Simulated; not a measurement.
System: antifluorite Na2Se. Method: r²SCAN (plane waves, PAW).

Output (set-up and result lines):

```
Crystal: 3 atoms, lattice volume = 73.329 Å³
Basis set: ecut = 560 eV, 2229 PW (Γ), exchange–correlation on 120×120×120 points (27 copies of the dense FFT grid, shifted against one another)
Bands: 21, of which v1, the nominal top of the filled ones, is band 17 counted from 1 (16 counted from 0)
Symmetry: 48 space group operations
Space group: Fm-3m (ITA 225), of the structure as read, at distance tolerance 4.2e-5 Å
k-points: 29 of 512
Functional: x = r2scan, c = r2scan; τ floored in thin density (d = 2e-4 eV/Å³)
SCF iter   1: F=—  HF=-8459.116075 eV  |F-HF|=—  |Δ(HF+E_count)|=         —  Δρ=6.91e-3  dr2=1.81e-2  dr2_τ=5.82e-3
SCF iter   2: F=—  HF=-8459.127121 eV  |F-HF|=—  |Δ(HF+E_count)|=   1.10e-2  Δρ=1.56e-3  dr2=8.78e-4  dr2_τ=4.34e-4
  ...
SCF iter   6: F=—  HF=-8459.127635 eV  |F-HF|=—  |Δ(HF+E_count)|=   7.00e-7  Δρ=4.28e-6  dr2=3.98e-9  dr2_τ=2.30e-9
SCF iter   7: F=-8459.127635 eV  HF=-8459.127635 eV  |F-HF|=1.82e-12  |Δ(HF+E_count)|=   1.06e-8  Δρ=1.78e-7  dr2=1.04e-11  dr2_τ=4.29e-13
SCF 1 converged in 7 iterations: F = -8459.127635 eV  dr2 = 1.04e-11
SCF converged after 7 iterations
Free energy (F): -8459.127635 eV
Internal energy: -8459.127635 eV  (E = F + TS)
E sigma→0 (E₀):  -8459.127635 eV
Fermi energy:    4.331664 eV
--- Forces (eV/Å), atoms counted from 1 ---
  atom   1  Na    -0.00000000    -0.00000000    -0.00000000
  atom   2  Na    -0.00000000    -0.00000000    -0.00000000
  atom   3  Se    -0.00000000    -0.00000000    -0.00000000
--- Stress (GPa, compression-positive) ---
        1.855811      -0.000000      -0.000000
       -0.000000       1.855811       0.000000
        0.000000      -0.000000       1.855811
  P = ⅓ Tr σ = 1.8558 GPa (18.558 kbar)
```

Question: Write an input file that produces this run.

Answer: Several could match; the one computed here: 
Input:
```yaml
crystal:
  lattice:
    - [0.0, 3.3221130761, 3.3221130761]
    - [3.3221130761, 0.0, 3.3221130761]
    - [3.3221130761, 3.3221130761, 0.0]
  atoms:
    - { symbol: Na, position: [0.25, 0.25, 0.25] }
    - { symbol: Na, position: [0.75, 0.75, 0.75] }
    - { symbol: Se, position: [0.0, 0.0, 0.0] }
basis:
  ecutwfc: 560
  ecutrho_ratio: 4
  xc_grid: 3
kpoints:
  mp_grid: { grid: [8, 8, 8] }
hamiltonian:
  xc: r2scan
  dispersion: none
  pseudopotentials: { kind: paw }
scf:
  occupations: { method: fermi_dirac, width: 0.01 }
  convergence: { dr2_threshold: 0.0000000003 }
output:
  forces: true
  stress: true
  eigenvalues: true
```

The cell is one volume of an energy–volume scan, off the minimum.

The PAW data were made under PBE.

Note: the volume lies 7 % below that of the published cell.

The program is a quantum-chemistry and plane-wave code.
